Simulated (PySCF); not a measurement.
Protonation sites of imidazole

Parent: imidazole, `c1c[nH]cn1` (C3H4N2). Optimised structure (Å), atoms numbered from 1:
```
C    -0.8028   -0.9313    0.0768
C    -0.8886    0.4110   -0.2078
N     0.4001    0.8723   -0.1299
C     1.1909   -0.1867    0.1913
N     0.4937   -1.2869    0.3228
H    -1.6146   -1.6568    0.1156
H    -1.7270    1.0586   -0.4514
H     0.7038    1.8244   -0.2833
H     2.2700   -0.0922    0.3160
```

These are calculated values, ωB97X-D3(BJ)/def2-TZVP in PySCF (grid level 2) at geometries from PBE0-D3(BJ)/def2-SVP. Zero-point and thermal terms (298.15 K, 1 bar) come from unscaled PBE0-D3(BJ)/def2-SVP harmonic frequencies, with soft modes damped to free rotors in the entropy.

```
                       site         product  PA / kJ/mol  GB / kJ/mol  gas share  above best in chloroform / kJ/mol  above best in acetonitrile / kJ/mol
N5 (pyridine-type nitrogen)  c1c[nH+]c[nH]1          959          925   > 99.9 %                                0.0                                  0.0
 N3 (pyrrole-type nitrogen)  C1=C[NH2+]C=N1          746          715    < 0.1 %                              183.0                                172.0
```

PA is −ΔH and GB is −ΔG of B + H⁺ → BH⁺ in the gas phase. Shares are Boltzmann weights among the listed products; an error of 10 kJ/mol changes a ratio about 56-fold. Sites whose products fell apart, merged with another or lost in a GFN2-xTB screen aren't listed. Values in solvent are IEF-PCM free energies relative to the most favourable product.

Of the listed sites N5 (pyridine-type nitrogen) is favoured in the gas phase, 210 kJ/mol ahead of N3 in free energy.

In chloroform the product from N5 is solvated 181 kJ/mol more strongly than the parent (electrostatics only).

In acetonitrile the product from N5 is solvated 219 kJ/mol more strongly than the parent (electrostatics only).

Measured values (NIST Chemistry WebBook, evaluated or the median of agreeing entries): proton affinity (−ΔH) 943 kJ/mol (computed 959, difference 16); gas-phase basicity (−ΔG) 909 kJ/mol (computed 925, difference 16). These are compared with the most favourable site that keeps the skeleton.

Structures, frequencies and single points took 7.2 min of wall time on 1 thread of AMD EPYC 7R43 64-Core (shared host), launched as `OMP_NUM_THREADS=1 python redox_run.py task.json out`.
